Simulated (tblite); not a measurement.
Species: C2H4NP.
SMILES with atom numbers: `[N:1]#[C:2][CH2:3][PH2:4]` (hydrogens: H5, H6 on C3; H7, H8 on P4)

Geometry (GFN2-xTB, Å), atoms numbered from 1 in this order:
```xyz
8
C2H4NP angstrom
N     -1.205    1.840    0.612
C     -0.922    0.772    0.316
C     -0.509   -0.547   -0.059
P      1.349   -0.602   -0.344
H     -1.011   -0.852   -0.982
H     -0.761   -1.261    0.730
H      1.393    0.561   -1.116
H      1.675    0.099    0.818
```

All values are computed: GFN2-xTB (tblite) harmonic vibrations without scaling, gas phase. Against measured fundamentals such values can be off by several per cent, at times by over 20. Modes of hydrogen on phosphorus can be 10 to 20 % off. One conformer, not necessarily the lowest.

Harmonic wavenumbers (cm⁻¹): 157.6, 166.6, 378.3, 475.5, 669.7, 689.6, 855.8, 926.3, 997.4, 1084.3, 1140.4, 1187.5, 1385.1, 2268.1, 2332.8, 2397.2, 2940.5, 2950.8.

A = 19364, B = 3208, C = 2865 MHz; mass 73.008 u (most abundant isotopes); point group Cs, symmetry number 1.

Q: Zero-point energy?

A: ½Σν̃ = 11502 cm⁻¹ = 137.59 kJ/mol.

Q: Give the ideal-gas entropy at 350 K and 1 bar in the rigid-rotor, harmonic-oscillator model (classical rotation).

A: Translation 165.70, rotation 106.62, vibration 41.47: S = 313.8 J/(mol K).

Q: And Cp and H(350 K) − H(0)?

A: Cp = 85.95 J/(mol K), of which vibrations give 52.69 (their classical limit is 18 R = 149.7); H(350 K) − H(0) = 20.16 kJ/mol without the zero-point energy, 8.52 from vibrations.

Q: How do the functions run with temperature in this model?

A: 
```csv
T (K),S (J/(mol K)),Cp (J/(mol K)),H − H(0) (kJ/mol),G − H(0) (kJ/mol),ln q(vib)
50,208.5,36.8,1.70,-8.73,0.02
100,236.8,45.6,3.77,-19.91,0.21
298.15,300.7,77.7,15.92,-73.73,1.63
373.15,319.4,89.4,22.19,-96.99,2.25
500,348.0,105.8,34.62,-139.36,3.34
750,395.5,128.7,64.14,-232.50,5.48
1000,434.8,143.9,98.34,-336.43,7.51
```

q(vib) and H(0) count from the zero-point level.

Q: What must be added to the electronic energy to get the Gibbs energy at 350 K and 1 bar?

A: ZPE + [H(350 K) − H(0)] − T·S = 137.59 + 20.16 − 109.83 = 47.92 kJ/mol.

Hindered rotation and anharmonicity are outside this model. Other conformers, if any are populated, would add a mixing term that is left out.
